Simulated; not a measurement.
Input file:

```yaml
crystal:
  periodic: [false, false, false]
  atoms:
    - {symbol: Ga, position_ang: [0.000000, -0.125735, 1.460312]}
    - {symbol: P, position_ang: [0.000000, 0.588814, -0.736424]}
    - {symbol: S, position_ang: [0.000000, -0.357893, -2.434692]}
    - {symbol: H, position_ang: [0.000000, 1.988897, -0.931726]}
basis:
  gaussian: {orbitals: def2-SVP}
total_charge: 1
magnetization: {spin_polarized: false, initial_magnetization: 4}
correlation: {method: mp2, electrons: outside_noble_gas}
```

```sh
$ dft run in.yaml --threads 1 --pin off --events-out ev --progress --plain --max-ram 2393MiB
```

Output:

```
688 factors; integrals over basis functions are off by at most 1.3e-3 eV
mean field evaluation 1: about -72413.9389 eV, gradient 1.3e1 eV
mean field evaluation 2: about -72413.9484 eV, gradient 1.3e1 eV
mean field evaluation 4: about -72416.2392 eV, gradient 3.0e0 eV
mean field evaluation 8: about -72416.5217 eV, gradient 2.7e-1 eV
mean field evaluation 16: about -72415.7841 eV, gradient 1.9e-2 eV
mean field evaluation 32: about -72416.4093 eV, gradient 3.1e0 eV
mean field evaluation 64: about -72416.5226 eV, gradient 1.1e-1 eV
mean field -72416.52360686 eV, -2661.2581568695 hartree, gradient 4.1e-6 eV, S^2 6.000000; 12 other end points of the search recorded, 0 dependent functions left out
mean field evaluation 96: about -72416.7716 eV, gradient 1.2e-2 eV
mean field evaluation 128: about -72415.3489 eV, gradient 1.2e0 eV
mean field evaluation 160: about -72415.7419 eV, gradient 3.0e0 eV
24 core orbitals not correlated: weight in the atoms' cores, before any rotation towards them, 0.997 or more for the frozen orbitals, at most 0.001 for the correlated occupied ones
reference -72416.52360686 eV, -2661.2581568695 hartree; 9, 5 occupied and 40, 44 virtual orbitals, 688 factors
second order -6.22686502 eV of doubles, -0.13710709 eV of singles
Total energy: -72422.88757897 eV, -2661.4920285309 hartree
```

Ran on 1 thread of Arm Neoverse V2, shared host: 15 s wall, 0.29 GiB peak host memory.
